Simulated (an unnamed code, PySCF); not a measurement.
This unnamed-code input computes a PBE/def2-TZVPD energy:

Unnamed-code input:
```yaml
crystal:
  periodic: [false, false, false]
  atoms:
    - {symbol: C, position_ang: [0.00000000, -0.00000000, 0.00000000]}
    - {symbol: C, position_ang: [-0.00417723, 0.75450823, 1.26976351]}
    - {symbol: C, position_ang: [-0.00404543, -0.77165127, 1.25941949]}
    - {symbol: C, position_ang: [0.76720458, 0.00862060, -1.26211027]}
    - {symbol: C, position_ang: [-0.75898192, 0.00852243, -1.26707274]}
    - {symbol: H, position_ang: [-0.91665785, 1.25361755, 1.57173539]}
    - {symbol: H, position_ang: [0.90625614, 1.25373480, 1.57766269]}
    - {symbol: H, position_ang: [-0.91643948, -1.27496555, 1.55459713]}
    - {symbol: H, position_ang: [0.90647452, -1.27484830, 1.56052443]}
    - {symbol: H, position_ang: [1.26948429, -0.90074418, -1.56819650]}
    - {symbol: H, position_ang: [1.26932686, 0.92213758, -1.55584135]}
    - {symbol: H, position_ang: [-1.25914353, -0.90090683, -1.57641846]}
    - {symbol: H, position_ang: [-1.25930095, 0.92197493, -1.56406331]}
basis:
  gaussian:
    orbitals: def2-TZVPD
hamiltonian:
  xc: {name: PBE}
output: {forces: true}
```

Task: Write an input for the same energy in PySCF and say what it gives.

Result: 
```python
from pyscf import gto, scf, dft

mol = gto.M(
    atom='''
    C     0.00000000   -0.00000000    0.00000000
    C    -0.00417723    0.75450823    1.26976351
    C    -0.00404543   -0.77165127    1.25941949
    C     0.76720458    0.00862060   -1.26211027
    C    -0.75898192    0.00852243   -1.26707274
    H    -0.91665785    1.25361755    1.57173539
    H     0.90625614    1.25373480    1.57766269
    H    -0.91643948   -1.27496555    1.55459713
    H     0.90647452   -1.27484830    1.56052443
    H     1.26948429   -0.90074418   -1.56819650
    H     1.26932686    0.92213758   -1.55584135
    H    -1.25914353   -0.90090683   -1.57641846
    H    -1.25930095    0.92197493   -1.56406331
    ''',
    basis='def2-tzvpd',
    charge=0,
    spin=0,
    verbose=4,
)

mf = dft.RKS(mol, xc='pbe').density_fit(auxbasis='def2-universal-jkfit')
mf.grids.level = 3
mf.conv_tol = 1e-9
mf.max_cycle = 100
mf.max_memory = 1500
mf.kernel()
if not mf.converged:
    mf = mf.newton()
    mf.kernel(mf.make_rdm1())
mf.analyze()
```
It gives -195.07260 Eh, and the unnamed code -195.07246 Eh, a difference of 0.14 mEh, from the treatment of integrals and grids.
